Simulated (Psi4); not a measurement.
**wB97X-D/6-311G(d,p) (sweep point 6) run of C4H2 (1,3-butadiyne)**

Aim: the vertical electron affinity of C4H2 (1,3-butadiyne) at wB97X-D/6-311G** (sweep point 6), from 2 runs. 

Program for the calculation: Psi4 1.11.

## Step 1: Starting point

C4H2 has 6 atoms, charge 0, and is taken as a singlet. As SMILES, `C#CC#C`. The coordinates come from a PBE0-D4/def2-TZVP relaxation.

Bond lengths: C1–C2 1.205 Å, C2–C3 1.364 Å, C3–C4 1.205 Å, C1–H5 1.064 Å, C4–H6 1.064 Å. Angles: C1–C2–C3 180.0°, C2–C3–C4 180.0°, C2–C1–H5 180.0°, C3–C4–H6 180.0°.

## Step 2: The energy at wB97X-D/6-311G(d,p) (sweep point 6)

Contents of calc.py:

```python
import psi4

psi4.set_memory(1600000000)
psi4.set_num_threads(1)
psi4.set_output_file('run.log', False)

geom = psi4.geometry("""
C      1.419140    -1.102190     0.574700
C      0.512970    -0.398530     0.207720
C     -0.513080     0.398350    -0.207780
C     -1.419150     1.102170    -0.574710
H      2.219890    -1.723930     0.898960
H     -2.219770     1.724120    -0.898890
symmetry c1
""")

psi4.set_options({
    'puream': True,
    'scf_type': 'pk',
    'dft_radial_points': 99,
    'dft_spherical_points': 590,
})

result, w = psi4.energy('wb97x-d/6-311G**', return_wfn=True)
print(f'wb97x-d/6-311G** energy: {result:.10f} Eh')
```

The run is started by

```
python calc.py
```

run.log:

```text
heurer,

    h
    h
    h

    -----------------------------------------------------------------------

    Memory:     1.5 GiB
    Threads:    1
                ecpint, einsums, f̶o̶r̶t̶e̶, gauxc, gcp, g̶d̶m̶a̶, geometric, g̶p̶u̶_̶d̶f̶c̶c̶,
                i̶n̶t̶e̶g̶r̶a̶t̶o̶r̶x̶x̶, i̶p̶i̶, libefp, m̶d̶i̶, m̶p̶2̶d̶, m̶r̶c̶c̶, ooo,
                o̶p̶e̶n̶f̶e̶r̶m̶i̶o̶n̶p̶s̶i̶4̶, pcmsolver, p̶s̶i̶4̶f̶o̶c̶k̶c̶i̶, p̶s̶i̶x̶a̶s̶,
                p̶y̶e̶i̶n̶s̶u̶m̶s̶, r̶e̶s̶p̶, s̶i̶m̶i̶n̶t̶, s̶n̶s̶m̶p̶2̶,
                v̶2̶r̶d̶m̶_̶c̶a̶s̶s̶c̶f̶

   => Loading Basis Set <=

    Name: 6-311G**
    Role: ORBITAL
    Keyword: BASIS

   => WB97X-D: Empirical Dispersion <=

    Chai and Head-Gordon Dispersion Correction

        s6 =       1.000000

         ---------------------------------------------------------
                                   SCF
                              RKS Reference
                        1 Threads,   1525 MiB Core
         ---------------------------------------------------------

  ==> Geometry <==

    Molecular point group: c1
    Full point group: C1

    Geometry (in Angstrom), charge = 0, multiplicity = 1:

       Center              X                  Y                   Z               Mass
    ------------   -----------------  -----------------  -----------------  -----------------
         C           -0.000105368937    -0.000041572423     1.886546160226    12.000000000000
         C           -0.000105368937    -0.000041572423     0.681989899647    12.000000000000
         C           -0.000002163749     0.000010375430    -0.681988316290    12.000000000000
         C            0.000185541728     0.000063832179    -1.886547581793    12.000000000000
         H           -0.000058642255    -0.000056323032     2.950926606917     1.007825032230
         H            0.000384411834     0.000162737190    -2.950928533318     1.007825032230

  Running in c1 symmetry.

[... 76 lines left out ...]
    Weights Tolerance      =       1.00E-15
[... 52 lines left out ...]
                        Total Energy        Delta E     RMS |[F,P]|
[... 1 line left out ...]
   @RKS iter SAD:  -152.41382867272205   -1.52414e+02   0.00000e+00
   @RKS iter   1:  -153.34158978950023   -9.27761e-01   5.69764e-03 ADIIS/DIIS
   @RKS iter   2:  -153.42429041138254   -8.27006e-02   3.02324e-03 ADIIS/DIIS
   @RKS iter   3:  -153.45307305853171   -2.87826e-02   8.98324e-04 ADIIS/DIIS
   @RKS iter   4:  -153.45570827089855   -2.63521e-03   1.30987e-04 ADIIS/DIIS
   @RKS iter   5:  -153.45577709537406   -6.88245e-05   1.51485e-05 DIIS
   @RKS iter   6:  -153.45577882181780   -1.72644e-06   1.73383e-06 DIIS
   @RKS iter   7:  -153.45577885350906   -3.16913e-08   4.36601e-07 DIIS
  Energy and wave function converged.
[... 1 line left out ...]
  ==> Post-Iterations <==

   Electrons on quadrature grid:
      Ntotal   =   26.0000000076 ; deviation = 7.613e-09

    Orbital Energies [Eh]
    ---------------------

    Doubly Occupied:

       1A    -10.315348     2A    -10.314751     3A    -10.305911
       4A    -10.305906     5A     -0.910387     6A     -0.850838
       7A     -0.729825     8A     -0.632244     9A     -0.608667
      10A     -0.450355    11A     -0.450355    12A     -0.346730
      13A     -0.346730

    Virtual:

      14A      0.038579    15A      0.038579    16A      0.138771
      17A      0.146476    18A      0.226971    19A      0.226971
      20A      0.292918    21A      0.315187    22A      0.347276
[... 20 lines of this table left out ...]
      83A     24.937466    84A     25.589632

    Final Occupation by Irrep:
              A
    DOCC [    13 ]
    NA   [    13 ]
    NB   [    13 ]

  @RKS Final Energy:  -153.45577885350906

   => Energetics <=

    Nuclear Repulsion Energy =             77.3949781538304649
    One-Electron Energy =                -358.1319597148786897
    Two-Electron Energy =                 142.6273363894411546
    DFT Exchange-Correlation Energy =     -15.3454177794008526
    Empirical Dispersion Energy =          -0.0007159025011444
    VV10 Nonlocal Energy =                  0.0000000000000000
    Total Energy =                       -153.4557788535090594

Computation Completed

Properties will be evaluated at   0.000000,   0.000000,   0.000000 [a0]

Properties computed using the SCF density matrix

 Multipole Moments:

 ------------------------------------------------------------------------------------
     Multipole            Electronic (a.u.)      Nuclear  (a.u.)        Total (a.u.)
 ------------------------------------------------------------------------------------

 L = 1.  Multiply by 2.5417464519 to convert [e a0] to [Debye]
 Dipole X            :         -0.0002002            0.0003054            0.0001052
 Dipole Y            :         -0.0000641            0.0000998            0.0000356
 Dipole Z            :          0.0000011           -0.0000018           -0.0000008
 Magnitude           :                                                    0.0001111

 ------------------------------------------------------------------------------------

	total time  =          6 seconds =       0.10 minutes
```

Standard output:

```text
wb97x-d/6-311G** energy: -153.4557788535 Eh
```

It took 7.5 s on 1 thread of Intel Xeon 6975P-C (Granite Rapids), shared host; peak memory 1 GiB.

## Step 3: The doublet anion, same level

Contents of run.py:

```python
import psi4

psi4.set_memory(1600000000)
psi4.set_num_threads(1)
psi4.core.set_output_file('run.log', False)

geom = psi4.geometry("""
-1 2
C      1.419140    -1.102190     0.574700
C      0.512970    -0.398530     0.207720
C     -0.513080     0.398350    -0.207780
C     -1.419150     1.102170    -0.574710
H      2.219890    -1.723930     0.898960
H     -2.219770     1.724120    -0.898890
symmetry c1
""")

psi4.set_options(dict(reference='uks', puream=True, scf_type='pk', dft_radial_points=99, dft_spherical_points=590, maxiter=100))

result = psi4.energy('wb97x-d/6-311G**', molecule=geom)
print('E =', round(result, 9))
```

The run is started by

```
python run.py
```

run.log:

```text
=> Loading Basis Set <=

    Name: 6-311G**
    Role: ORBITAL
    Keyword: BASIS

   => WB97X-D: Empirical Dispersion <=

    Chai and Head-Gordon Dispersion Correction

        s6 =       1.000000

         ---------------------------------------------------------
                                   SCF
                              UKS Reference
                        1 Threads,   1525 MiB Core
         ---------------------------------------------------------

  ==> Geometry <==

    Molecular point group: c1
    Full point group: C1

    Geometry (in Angstrom), charge = -1, multiplicity = 2:

       Center              X                  Y                   Z               Mass
    ------------   -----------------  -----------------  -----------------  -----------------
         C           -0.000105368937    -0.000041572423     1.886546160226    12.000000000000
         C           -0.000105368937    -0.000041572423     0.681989899647    12.000000000000
         C           -0.000002163749     0.000010375430    -0.681988316290    12.000000000000
         C            0.000185541728     0.000063832179    -1.886547581793    12.000000000000
         H           -0.000058642255    -0.000056323032     2.950926606917     1.007825032230
         H            0.000384411834     0.000162737190    -2.950928533318     1.007825032230

  Running in c1 symmetry.

  Rotational constants: A = 94714348.73445  B =      0.14770  C =      0.14770 [cm^-1]
  Rotational constants: A = 2839464741497.00000  B =   4428.01170  C =   4428.01169 [MHz]
  Nuclear repulsion =   77.394978153830465

  Charge       = -1
  Multiplicity = 2
  Electrons    = 27
  Nalpha       = 14
  Nbeta        = 13

  ==> Algorithm <==

  SCF Algorithm Type is PK.
  DIIS enabled.
  MOM disabled.
  Fractional occupation disabled.
  Guess Type is SAD.
  Energy threshold   = 1.00e-06
  Density threshold  = 1.00e-06
  Integral threshold = 1.00e-12

[... 108 lines left out ...]
                        Total Energy        Delta E     RMS |[F,P]|
[... 2 lines left out ...]
   @UKS iter   1:  -153.13874656405042   -7.24918e-01   8.07895e-03 ADIIS/DIIS
[... 1 line left out ...]
   @UKS iter   3:  -153.39696736850328   -1.01888e-01   9.95842e-04 ADIIS/DIIS
[... 1 line left out ...]
   @UKS iter   5:  -153.40047763482974   -3.01181e-04   3.87532e-05 DIIS
[... 1 line left out ...]
   @UKS iter   7:  -153.40050445546999   -5.28539e-06   5.73487e-06 DIIS
[... 1 line left out ...]
   @UKS iter   9:  -153.40050542040663   -9.44760e-08   5.33465e-07 DIIS
[... 9 lines left out ...]
   @Spin Contamination Metric:   1.006919987E-02
[... 1 line left out ...]
   @S^2 Observed:                7.600691999E-01
[... 1 line left out ...]
   @S   Observed:                5.000000000E-01
[... 21 lines left out ...]
    Beta Occupied:

       1A    -10.057986     2A    -10.057385     3A    -10.031603
       4A    -10.031587     5A     -0.651380     6A     -0.595600
       7A     -0.467285     8A     -0.387638     9A     -0.359338
      10A     -0.204239    11A     -0.190795    12A     -0.101983
      13A     -0.087570

    Beta Virtual:

      14A      0.278877    15A      0.293548    16A      0.300811
      17A      0.309973    18A      0.458547    19A      0.468488
      20A      0.510000    21A      0.530975    22A      0.591804
[... 20 lines of this table left out ...]
      83A     25.204987    84A     25.852993

    Final Occupation by Irrep:
              A
    DOCC [    13 ]
    SOCC [     1 ]
    NA   [    14 ]
    NB   [    13 ]

  @UKS Final Energy:  -153.40050542040663

   => Energetics <=

    Nuclear Repulsion Energy =             77.3949781538304649
    One-Electron Energy =                -364.5513697828068871
    Two-Electron Energy =                 149.2646841531034738
    DFT Exchange-Correlation Energy =     -15.5080820420325445
    Empirical Dispersion Energy =          -0.0007159025011444
    VV10 Nonlocal Energy =                  0.0000000000000000
    Total Energy =                       -153.4005054204066312

  UHF NO Occupations:
  HONO-2 :   12  A 1.9997670
  HONO-1 :   13  A 1.9958145
  HONO-0 :   14  A 1.0000000
  LUNO+0 :   15  A 0.0041855
  LUNO+1 :   16  A 0.0002330
  LUNO+2 :   17  A 0.0002056
  LUNO+3 :   18  A 0.0001973

Computation Completed

Properties will be evaluated at   0.000000,   0.000000,   0.000000 [a0]

Properties computed using the SCF density matrix

 Multipole Moments:

 ------------------------------------------------------------------------------------
     Multipole            Electronic (a.u.)      Nuclear  (a.u.)        Total (a.u.)
 ------------------------------------------------------------------------------------

 L = 1.  Multiply by 2.5417464519 to convert [e a0] to [Debye]
 Dipole X            :         -0.0002551            0.0003054            0.0000503
 Dipole Y            :         -0.0000638            0.0000998            0.0000360
 Dipole Z            :          0.0000120           -0.0000018            0.0000102
 Magnitude           :                                                    0.0000626

 ------------------------------------------------------------------------------------

	total time  =         10 seconds =       0.17 minutes
```

The script printed:

```text
E = -153.40050542
```

It took 12 s on 1 thread of Intel Xeon 6975P-C (Granite Rapids), shared host; peak memory 1 GiB.

## Step 4: Summary of results

At wB97X-D/6-311G** (sweep point 6):

| quantity | value |
| --- | --- |
| singlet C4H2: total energy | -153.45578 Eh |
| singlet C4H2: dipole moment | 0.00 D |
| singlet C4H2: HOMO energy | -9.44 eV |
| singlet C4H2: LUMO energy | 1.05 eV |
| singlet C4H2: HOMO–LUMO gap | 10.48 eV |
| singlet C4H2: dispersion energy | -1.88 kJ/mol |
| doublet anion: total energy | -153.40051 Eh |
| doublet anion: HOMO energy (highest over α and β) | 1.96 eV |
| doublet anion: LUMO energy (lowest over α and β) | 7.38 eV |
| doublet anion: dispersion energy | -1.88 kJ/mol |
| doublet anion: ⟨S²⟩ | 0.760 |
| vertical electron affinity (to the doublet anion) | -1.504 eV |

The anion lies 1.50 eV (35 kcal/mol) above the neutral: the electron isn't bound at this level, and such a value depends on the basis. Without diffuse functions anions come out too high. The HOMO of this anion lies above zero, so its frontier levels hang on the basis. The HOMO (doublet anion) lies at positive energy, 1.96 eV: either the electron is unbound or self-interaction and a compact basis push the level up; values depend on the basis.
